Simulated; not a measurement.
# Volume per atom (Å³) in related cells

A. Si (diamond, Fd-3m)
B. NiSi (Pnma)

Computed with an electronic-structure code (plane waves, PAW), its PAW set soft_1. Each column's cells are at rest at that level. No structure search was made; lower ones may exist.

```json
[
 {"cell": "A", "PBE": "20.46", "r2SCAN (own geometry)": "20.17"},
 {"cell": "B", "PBE": "12.22", "r2SCAN (own geometry)": "11.92"}
]
```

With PBE the value of A exceeds that of B by 8.24 Å³. With r2SCAN (own geometry) the value of A exceeds that of B by 8.25 Å³.

The program is a first-principles code.
